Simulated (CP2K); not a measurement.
**CH2N2 (cyanamide), step by step**

We compute energy and gradient (singlet CH2N2, PBE/DZVP-MOLOPT-SR-GTH), then energy and gradient (doublet [CH2N2]+, UPBE/DZVP-MOLOPT-SR-GTH), then energy and gradient (singlet CH2N2, PBE/DZVP-MOLOPT-SR-GTH), then energy and forces (doublet [CH2N2]+, UPBE/DZVP-MOLOPT-SR-GTH), then energy and gradient (singlet CH2N2, PBE/DZVP-MOLOPT-SR-GTH), then energy and gradient (doublet [CH2N2]+, UPBE/DZVP-MOLOPT-SR-GTH) of CH2N2. The setting varied is the SCF convergence threshold. 

Program for the calculation: CP2K 2026.2.

6 further runs of the same task are left out: 6 set aside as unsound or not needed.

### 1 The molecule

The species is CH2N2 (5 atoms), meant as a singlet with charge 0. SMILES: `N#CN`. Geometry: relaxed at PBE0-D4/def2-TZVP.

Bond lengths: N1–C2 1.154 Å, C2–N3 1.335 Å, N3–H4 1.009 Å, N3–H5 1.009 Å. Angles: N1–C2–N3 177.4°, C2–N3–H4 115.2°, C2–N3–H5 115.2°, H4–N3–H5 113.6°.

### 2 Energy and gradient at PBE/DZVP-MOLOPT-SR-GTH (core potential) (run 1)

molecule.xyz

```xyz
5

N      0.447810    -1.270520     1.345510
C      0.216740    -0.523780     0.496350
N     -0.007960     0.313840    -0.518670
H     -0.900000     0.205110    -0.976640
H      0.243420     1.275350    -0.346570
```

calc.inp

```
&GLOBAL
 PROJECT calc
 RUN_TYPE ENERGY_FORCE
 PRINT_LEVEL MEDIUM
&END

&FORCE_EVAL
 METHOD Quickstep
 &DFT
  BASIS_SET_FILE_NAME BASIS_MOLOPT
  POTENTIAL_FILE_NAME GTH_POTENTIALS
  CHARGE 0
  MULTIPLICITY 1
  # Quickstep
  &QS
   METHOD GPW
   EPS_DEFAULT 1.0E-10
  &END
  # real-space grids
  &MGRID
   CUTOFF 400
   REL_CUTOFF 50
   NGRIDS 4
  &END
  # cluster boundary conditions
  &POISSON
   PERIODIC NONE
   POISSON_SOLVER MULTIPOLE
  &END
  # self-consistent field
  &SCF
   SCF_GUESS ATOMIC
   EPS_SCF 1.0E-05
   MAX_SCF 30
   &OT ON
    MINIMIZER DIIS
    PRECONDITIONER FULL_SINGLE_INVERSE
   &END
   &OUTER_SCF
    EPS_SCF 1.0E-05
    MAX_SCF 10
   &END
  &END
  &XC
   &XC_FUNCTIONAL
    &GGA_X_PBE
    &END
    &GGA_C_PBE
    &END
   &END
  &END
  # extra output
  &PRINT
   &MOMENTS
    PERIODIC F
    REFERENCE COM
    MAX_MOMENT 1
   &END
   &MO_CUBES
    NLUMO 5
    NHOMO -1
    WRITE_CUBE F
   &END
   &HIRSHFELD OFF
   &END
  &END
 &END
 &SUBSYS
  # box in angstrom
  &CELL
   ABC [angstrom] 8.3 9.5 9.3
   PERIODIC NONE
  &END
  &TOPOLOGY
   COORD_FILE_NAME molecule.xyz
   COORD_FILE_FORMAT XYZ
   &CENTER_COORDINATES
   &END
  &END
  &KIND N
   BASIS_SET DZVP-MOLOPT-SR-GTH-q5
   POTENTIAL GTH-PBE-q5
  &END
  &KIND C
   BASIS_SET DZVP-MOLOPT-SR-GTH-q4
   POTENTIAL GTH-PBE-q4
  &END
  &KIND H
   BASIS_SET DZVP-MOLOPT-SR-GTH-q1
   POTENTIAL GTH-PBE-q1
  &END
 &END
 # extra output
 &PRINT
  &FORCES ON
  &END
 &END
&END
```

Started as:

```
$ OMP_NUM_THREADS=2 cp2k.psmp -i calc.inp -o calc.out
```

The log of the run:

```text
CP2K| version string:                                       CP2K version 2026.2
[...]
 GLOBAL| Method name                                                        CP2K
[...]
 GLOBAL| Run type                                                   ENERGY_FORCE
[...]
 DFT| Spin restricted Kohn-Sham (RKS) calculation                            RKS
 DFT| Multiplicity                                                             1
[...]
 DFT| Charge                                                                   0
[...]
 FUNCTIONAL| GGA_X_PBE:
[...]
 FUNCTIONAL| GGA_C_PBE:
[...]
 QS| Method:                                                                 GPW
[...]
 QS| Density cutoff [a.u.]:                                                200.0
[...]
 QS| Relative density cutoff [a.u.]:                                        25.0
[...]
                             - Atoms:                                          5
[...]
                             - Spherical basis functions:                     49
[...]
 Number of electrons:                                                         16
[...]
     1 OT DIIS     0.80E-01    0.6     0.19288193       -24.0447541329 -2.40E+01
[...]
     6 OT DIIS     0.80E-01    0.6     0.00000825       -26.7328758419 -3.73E-08
  *** SCF run converged in     6 steps ***
[...]
  Overlap energy of the core charge distribution:               0.00000754335375
  Self energy of the core charge distribution:                -65.85719352399479
  Core Hamiltonian energy:                                     19.76440694039168
  Hartree energy:                                              26.82578495734781
  Exchange-correlation energy:                                 -7.46588175899735
  Total energy:                                               -26.73287584189891
[...]
  Dipole moment [Debye]
    X= -0.1603523E+01 Y=  0.3326345E+01 Z= -0.2743265E+01  Total=      4.6001474
[...]
 HOMO - LUMO gap [eV] :    6.564825
[...]
 ENERGY| Total FORCE_EVAL ( QS ) energy [hartree]            -26.732875844833014
 FORCES| Atomic forces [hartree/bohr]
 FORCES|   Atom     x               y               z               |f|
 FORCES|      1  7.56837529E-03 -2.55891714E-02  2.92867624E-02   3.96207073E-02
 FORCES|      2 -6.11251529E-03  1.80509928E-02 -1.95698641E-02   2.73163095E-02
 FORCES|      3  4.11179476E-03  8.47493811E-04 -6.61177961E-03   7.83203240E-03
 FORCES|      4 -6.64299247E-03 -8.97568728E-05 -3.58677119E-03   7.54998893E-03
 FORCES|      5  1.27433616E-03  7.35969131E-03  8.62479156E-04   7.51883363E-03
 FORCES| Sum     1.98998449E-04  5.79249623E-04  3.80826646E-04
 FORCES| Total atomic force                                       7.21220800E-04
[...]
```

Run time: 24 s. Hardware: 2 threads of Arm Neoverse V2, shared host; peak memory 0.66 GiB.

### 3 The doublet cation: energy and gradient at UPBE/DZVP-MOLOPT-SR-GTH (core potential) (run 2)

molecule.xyz is that of step 2.

job.inp

```
&GLOBAL
  PROJECT job
  RUN_TYPE ENERGY_FORCE
  PRINT_LEVEL MEDIUM
&END GLOBAL

&FORCE_EVAL
  METHOD QUICKSTEP
  &DFT
    BASIS_SET_FILE_NAME BASIS_MOLOPT
    POTENTIAL_FILE_NAME GTH_POTENTIALS
    CHARGE 1
    MULTIPLICITY 2
    SPIN_POLARIZED T
    &QS
      METHOD GPW
      EPS_DEFAULT 1.0E-10
    &END QS
    &MGRID
      CUTOFF 400
      REL_CUTOFF 50
      NGRIDS 4
    &END MGRID
    &POISSON
      PERIODIC NONE
      POISSON_SOLVER MULTIPOLE
    &END POISSON
    # self-consistent field
    &SCF
      SCF_GUESS ATOMIC
      EPS_SCF 1.0E-05
      MAX_SCF 30
      &OT ON
        MINIMIZER DIIS
        PRECONDITIONER FULL_ALL
      &END OT
      &OUTER_SCF
        EPS_SCF 1.0E-05
        MAX_SCF 8
      &END OUTER_SCF
    &END SCF
    &XC
      &XC_FUNCTIONAL
        &GGA_X_PBE
        &END GGA_X_PBE
        &GGA_C_PBE
        &END GGA_C_PBE
      &END XC_FUNCTIONAL
    &END XC
    &PRINT
      &MOMENTS
        PERIODIC F
        REFERENCE COM
        MAX_MOMENT 1
      &END MOMENTS
      &MO_CUBES
        NLUMO 5
        NHOMO -1
        WRITE_CUBE F
      &END MO_CUBES
      &HIRSHFELD OFF
      &END HIRSHFELD
    &END PRINT
  &END DFT
  # structure
  &SUBSYS
    &CELL
      ABC [angstrom] 8.3 9.5 9.3
      PERIODIC NONE
    &END CELL
    &TOPOLOGY
      COORD_FILE_NAME molecule.xyz
      COORD_FILE_FORMAT XYZ
      &CENTER_COORDINATES
      &END CENTER_COORDINATES
    &END TOPOLOGY
    &KIND N
      BASIS_SET DZVP-MOLOPT-SR-GTH-q5
      POTENTIAL GTH-PBE-q5
    &END KIND
    &KIND C
      BASIS_SET DZVP-MOLOPT-SR-GTH-q4
      POTENTIAL GTH-PBE-q4
    &END KIND
    &KIND H
      BASIS_SET DZVP-MOLOPT-SR-GTH-q1
      POTENTIAL GTH-PBE-q1
    &END KIND
  &END SUBSYS
  # extra output
  &PRINT
    &FORCES ON
    &END FORCES
  &END PRINT
&END FORCE_EVAL
```

Started as:

```
$ OMP_NUM_THREADS=2 cp2k.psmp -i job.inp > job.out 2>&1
```

The log of the run:

```text
CP2K| version string:                                       CP2K version 2026.2
[...]
 GLOBAL| Method name                                                        CP2K
[...]
 GLOBAL| Run type                                                   ENERGY_FORCE
[...]
 DFT| Spin unrestricted (spin-polarized) Kohn-Sham calculation               UKS
 DFT| Multiplicity                                                             2
[...]
 DFT| Charge                                                                   1
[...]
 FUNCTIONAL| GGA_X_PBE:
[...]
 FUNCTIONAL| GGA_C_PBE:
[...]
 QS| Method:                                                                 GPW
[...]
 QS| Density cutoff [a.u.]:                                                200.0
[...]
 QS| Relative density cutoff [a.u.]:                                        25.0
[...]
                             - Atoms:                                          5
[...]
                             - Spherical basis functions:                     49
[...]
 Number of electrons:                                                          8
[...]
     1 OT DIIS     0.15E+00    1.0     0.13927495       -23.8809016188 -2.39E+01
[...]
     5 OT DIIS     0.15E+00    1.0     0.00000674       -26.3456785947 -5.21E-08
  *** SCF run converged in     5 steps ***
[...]
  Overlap energy of the core charge distribution:               0.00000754335375
  Self energy of the core charge distribution:                -65.85719352399479
  Core Hamiltonian energy:                                     19.36239785853923
  Hartree energy:                                              27.26292329697457
  Exchange-correlation energy:                                 -7.11381376954424
  Total energy:                                               -26.34567859467149
[...]
  Dipole moment [Debye]
    X= -0.1619022E+01 Y=  0.3576495E+01 Z= -0.3154821E+01  Total=      5.0364114
[...]
 HOMO - LUMO gap [eV] :    1.978191
[...]
 ENERGY| Total FORCE_EVAL ( QS ) energy [hartree]            -26.345678607010981
 FORCES| Atomic forces [hartree/bohr]
 FORCES|   Atom     x               y               z               |f|
 FORCES|      1  1.78226920E-02 -5.91039610E-02  6.78268983E-02   9.17137650E-02
 FORCES|      2 -1.59733870E-02  7.16019572E-02 -9.26619065E-02   1.18187217E-01
 FORCES|      3 -2.33749070E-03 -2.52096537E-02  4.89855646E-02   5.51414186E-02
 FORCES|      4 -1.44768636E-02 -7.28330805E-03 -2.02136931E-02   2.59079051E-02
 FORCES|      5  1.52280623E-02  2.06081015E-02 -3.71294929E-03   2.58915763E-02
 FORCES| Sum     2.63013037E-04  6.13136035E-04  2.23914048E-04
 FORCES| Total atomic force                                       7.03739409E-04
[...]
```

It took 41 s on 2 threads of Arm Neoverse V2, shared host; peak memory 0.83 GiB.

Run 3 isn't shown in full; the table further down has it.

### 4 The doublet cation: energy and forces at UPBE/DZVP-MOLOPT-SR-GTH (core potential) (run 4)

molecule.xyz is that of step 3.

job.inp

```
&GLOBAL
 PROJECT job
 RUN_TYPE ENERGY_FORCE
 PRINT_LEVEL MEDIUM
&END GLOBAL

&FORCE_EVAL
 METHOD Quickstep
 &DFT
  BASIS_SET_FILE_NAME BASIS_MOLOPT
  POTENTIAL_FILE_NAME GTH_POTENTIALS
  CHARGE 1
  MULTIPLICITY 2
  SPIN_POLARIZED T
  # Quickstep
  &QS
   METHOD GPW
   EPS_DEFAULT 1.0E-10
  &END QS
  # plane-wave cutoff in Ry
  &MGRID
   CUTOFF 400
   REL_CUTOFF 50
   NGRIDS 4
  &END MGRID
  # isolated system
  &POISSON
   PERIODIC NONE
   POISSON_SOLVER MULTIPOLE
  &END POISSON
  &SCF
   SCF_GUESS ATOMIC
   EPS_SCF 1.0E-06
   MAX_SCF 30
   &OT
    MINIMIZER DIIS
    PRECONDITIONER FULL_ALL
   &END OT
   &OUTER_SCF
    EPS_SCF 1.0E-06
    MAX_SCF 8
   &END OUTER_SCF
  &END SCF
  # functional
  &XC
   &XC_FUNCTIONAL
    &GGA_X_PBE
    &END GGA_X_PBE
    &GGA_C_PBE
    &END GGA_C_PBE
   &END XC_FUNCTIONAL
  &END XC
  &PRINT
   &MOMENTS
    PERIODIC F
    REFERENCE COM
    MAX_MOMENT 1
   &END MOMENTS
   &MO_CUBES
    NLUMO 5
    NHOMO -1
    WRITE_CUBE F
   &END MO_CUBES
   &HIRSHFELD OFF
   &END HIRSHFELD
  &END PRINT
 &END DFT
 # atoms, cell and kinds
 &SUBSYS
  &CELL
   ABC 8.3 9.5 9.3
   PERIODIC NONE
  &END CELL
  &TOPOLOGY
   COORD_FILE_NAME molecule.xyz
   COORD_FILE_FORMAT XYZ
   &CENTER_COORDINATES
   &END CENTER_COORDINATES
  &END TOPOLOGY
  &KIND N
   BASIS_SET DZVP-MOLOPT-SR-GTH-q5
   POTENTIAL GTH-PBE-q5
  &END KIND
  &KIND C
   BASIS_SET DZVP-MOLOPT-SR-GTH-q4
   POTENTIAL GTH-PBE-q4
  &END KIND
  &KIND H
   BASIS_SET DZVP-MOLOPT-SR-GTH-q1
   POTENTIAL GTH-PBE-q1
  &END KIND
 &END SUBSYS
 &PRINT
  &FORCES ON
  &END FORCES
 &END PRINT
&END FORCE_EVAL
```

Started as:

```
$ OMP_NUM_THREADS=2 cp2k.psmp -i job.inp -o job.out
```

The log of the run:

```text
CP2K| version string:                                       CP2K version 2026.2
[...]
 GLOBAL| Method name                                                        CP2K
[...]
 GLOBAL| Run type                                                   ENERGY_FORCE
[...]
 DFT| Spin unrestricted (spin-polarized) Kohn-Sham calculation               UKS
 DFT| Multiplicity                                                             2
[...]
 DFT| Charge                                                                   1
[...]
 FUNCTIONAL| GGA_X_PBE:
[...]
 FUNCTIONAL| GGA_C_PBE:
[...]
 QS| Method:                                                                 GPW
[...]
 QS| Density cutoff [a.u.]:                                                200.0
[...]
 QS| Relative density cutoff [a.u.]:                                        25.0
[...]
                             - Atoms:                                          5
[...]
                             - Spherical basis functions:                     49
[...]
 Number of electrons:                                                          8
[...]
     1 OT DIIS     0.15E+00    1.0     0.13927495       -23.8809016188 -2.39E+01
[...]
     8 OT DIIS     0.15E+00    1.1     0.00000039       -26.3456786087 -2.65E-10
  *** SCF run converged in     8 steps ***
[...]
  Overlap energy of the core charge distribution:               0.00000754335375
  Self energy of the core charge distribution:                -65.85719352399479
  Core Hamiltonian energy:                                     19.36242491100301
  Hartree energy:                                              27.26290135852418
  Exchange-correlation energy:                                 -7.11381889762881
  Total energy:                                               -26.34567860874267
[...]
  Dipole moment [Debye]
    X= -0.1618972E+01 Y=  0.3576483E+01 Z= -0.3154860E+01  Total=      5.0364115
[...]
 HOMO - LUMO gap [eV] :    1.978235
[...]
 ENERGY| Total FORCE_EVAL ( QS ) energy [hartree]            -26.345678608778094
 FORCES| Atomic forces [hartree/bohr]
 FORCES|   Atom     x               y               z               |f|
 FORCES|      1  1.78178108E-02 -5.90996512E-02  6.78296701E-02   9.17120891E-02
 FORCES|      2 -1.59675944E-02  7.15969133E-02 -9.26661031E-02   1.18186669E-01
 FORCES|      3 -2.33812321E-03 -2.52089847E-02  4.89864532E-02   5.51419290E-02
 FORCES|      4 -1.44769541E-02 -7.28320600E-03 -2.02135662E-02   2.59078279E-02
 FORCES|      5  1.52278967E-02  2.06080494E-02 -3.71262479E-03   2.58913908E-02
 FORCES| Sum     2.63035739E-04  6.13120807E-04  2.23829199E-04
 FORCES| Total atomic force                                       7.03707634E-04
[...]
```

Wall time 45 s (2 threads of Arm Neoverse V2, shared host); peak memory 0.82 GiB.

Run 5 isn't shown in full; the table further down has it.

### 5 The doublet cation: energy and forces at UPBE/DZVP-MOLOPT-SR-GTH (core potential) (run 6)

molecule.xyz is that of step 4.

job.inp

```
&GLOBAL
   PROJECT_NAME job
   RUN_TYPE ENERGY_FORCE
   PRINT_LEVEL MEDIUM
&END GLOBAL

&FORCE_EVAL
   METHOD QUICKSTEP
   &DFT
      BASIS_SET_FILE_NAME BASIS_MOLOPT
      POTENTIAL_FILE_NAME GTH_POTENTIALS
      CHARGE 1
      MULTIPLICITY 2
      LSD T
      &QS
         METHOD GPW
         EPS_DEFAULT 1.0E-10
      &END QS
      &MGRID
         CUTOFF 400
         REL_CUTOFF 50
         NGRIDS 4
      &END MGRID
      &POISSON
         PERIODIC NONE
         POISSON_SOLVER MULTIPOLE
      &END POISSON
      &SCF
         SCF_GUESS ATOMIC
         EPS_SCF 1.0E-08
         MAX_SCF 30
         &OT
            MINIMIZER DIIS
            PRECONDITIONER FULL_ALL
         &END OT
         &OUTER_SCF
            EPS_SCF 1.0E-08
            MAX_SCF 8
         &END OUTER_SCF
      &END SCF
      &XC
         &XC_FUNCTIONAL
            &GGA_X_PBE
            &END GGA_X_PBE
            &GGA_C_PBE
            &END GGA_C_PBE
         &END XC_FUNCTIONAL
      &END XC
      &PRINT
         &MOMENTS
            PERIODIC F
            REFERENCE COM
            MAX_MOMENT 1
         &END MOMENTS
         &MO_CUBES
            NLUMO 5
            NHOMO -1
            WRITE_CUBE F
         &END MO_CUBES
         &HIRSHFELD OFF
         &END HIRSHFELD
      &END PRINT
   &END DFT
   &SUBSYS
      ! vacuum box
      &CELL
         ABC 8.3 9.5 9.3
         PERIODIC NONE
      &END CELL
      &TOPOLOGY
         COORD_FILE_NAME molecule.xyz
         COORD_FILE_FORMAT XYZ
         &CENTER_COORDINATES
         &END CENTER_COORDINATES
      &END TOPOLOGY
      &KIND N
         BASIS_SET DZVP-MOLOPT-SR-GTH-q5
         POTENTIAL GTH-PBE-q5
      &END KIND
      &KIND C
         BASIS_SET DZVP-MOLOPT-SR-GTH-q4
         POTENTIAL GTH-PBE-q4
      &END KIND
      &KIND H
         BASIS_SET DZVP-MOLOPT-SR-GTH-q1
         POTENTIAL GTH-PBE-q1
      &END KIND
   &END SUBSYS
   &PRINT
      &FORCES ON
      &END FORCES
   &END PRINT
&END FORCE_EVAL
```

Started as:

```
$ OMP_NUM_THREADS=2 cp2k.psmp job.inp > job.out
```

The log of the run:

```text
CP2K| version string:                                       CP2K version 2026.2
[...]
 GLOBAL| Method name                                                        CP2K
[...]
 GLOBAL| Run type                                                   ENERGY_FORCE
[...]
 DFT| Spin unrestricted (spin-polarized) Kohn-Sham calculation               UKS
 DFT| Multiplicity                                                             2
[...]
 DFT| Charge                                                                   1
[...]
 FUNCTIONAL| GGA_X_PBE:
[...]
 FUNCTIONAL| GGA_C_PBE:
[...]
 QS| Method:                                                                 GPW
[...]
 QS| Density cutoff [a.u.]:                                                200.0
[...]
 QS| Relative density cutoff [a.u.]:                                        25.0
[...]
                             - Atoms:                                          5
[...]
                             - Spherical basis functions:                     49
[...]
 Number of electrons:                                                          8
[...]
     1 OT DIIS     0.15E+00    0.9     0.13927495       -23.8809016188 -2.39E+01
[...]
    13 OT DIIS     0.15E+00    1.1     8.3479E-09       -26.3456786088 -1.47E-12
  *** SCF run converged in    13 steps ***
[...]
  Overlap energy of the core charge distribution:               0.00000754335375
  Self energy of the core charge distribution:                -65.85719352399479
  Core Hamiltonian energy:                                     19.36242522260206
  Hartree energy:                                              27.26290115246609
  Exchange-correlation energy:                                 -7.11381900320850
  Total energy:                                               -26.34567860878139
[...]
  Dipole moment [Debye]
    X= -0.1618969E+01 Y=  0.3576478E+01 Z= -0.3154855E+01  Total=      5.0364047
[...]
 HOMO - LUMO gap [eV] :    1.978237
[...]
 ENERGY| Total FORCE_EVAL ( QS ) energy [hartree]            -26.345678608781419
 FORCES| Atomic forces [hartree/bohr]
 FORCES|   Atom     x               y               z               |f|
 FORCES|      1  1.78177773E-02 -5.90999410E-02  6.78302001E-02   9.17126614E-02
 FORCES|      2 -1.59675533E-02  7.15973908E-02 -9.26669235E-02   1.18187596E-01
 FORCES|      3 -2.33807520E-03 -2.52090436E-02  4.89866777E-02   5.51421532E-02
 FORCES|      4 -1.44768641E-02 -7.28323989E-03 -2.02135869E-02   2.59078034E-02
 FORCES|      5  1.52277509E-02  2.06079552E-02 -3.71253975E-03   2.58912180E-02
 FORCES| Sum     2.63035534E-04  6.13121569E-04  2.23827648E-04
 FORCES| Total atomic force                                       7.03707728E-04
[...]
```

Wall time 50 s (2 threads of Arm Neoverse V2, shared host); peak memory 0.82 GiB.

### 6 All runs side by side

```
run                                     level  SCF convergence threshold    ot preconditioner  partner  energy (Eh)  HOMO energy (eV)  LUMO energy (eV)  largest force (eV/Å)  wall time
  1   PBE/DZVP-MOLOPT-SR-GTH (core potential)                      1e-05  FULL_SINGLE_INVERSE     base   -26.732876             -6.59             -0.02                 2.037       24 s
  2  UPBE/DZVP-MOLOPT-SR-GTH (core potential)                      1e-05             FULL_ALL   cation   -26.345679            -16.29            -14.45                 6.077       41 s
  3   PBE/DZVP-MOLOPT-SR-GTH (core potential)                      1e-06  FULL_SINGLE_INVERSE     base   -26.732876             -6.59             -0.02                 2.037       24 s
  4  UPBE/DZVP-MOLOPT-SR-GTH (core potential)                      1e-06             FULL_ALL   cation   -26.345679            -16.29            -14.45                 6.077       45 s
  5   PBE/DZVP-MOLOPT-SR-GTH (core potential)                      1e-08  FULL_SINGLE_INVERSE     base   -26.732876             -6.59             -0.02                 2.037       28 s
  6  UPBE/DZVP-MOLOPT-SR-GTH (core potential)                      1e-08             FULL_ALL   cation   -26.345679            -16.29            -14.45                 6.077       50 s
```

### 7 Summary of results

| quantity | value |
| --- | --- |
| doublet cation, run 6: total energy | -26.34568 Eh |
| doublet cation, run 6: HOMO energy (highest over α and β) | -16.29 eV |
| doublet cation, run 6: LUMO energy (lowest over α and β) | -14.45 eV |
| doublet cation, run 6: ⟨S²⟩ | 0.761 |
| doublet cation, run 6: largest force on an atom | 6.077 eV/Å |
| vertical ionisation energy (to the doublet cation) | 10.536 eV |

**Reading.** Removing an electron at fixed nuclei costs 10.54 eV (243 kcal/mol). −ε(HOMO) before ionisation, 6.59 eV, is 3.95 eV below this ionisation energy. All runs together took 3.5 min, the longest 50 s.
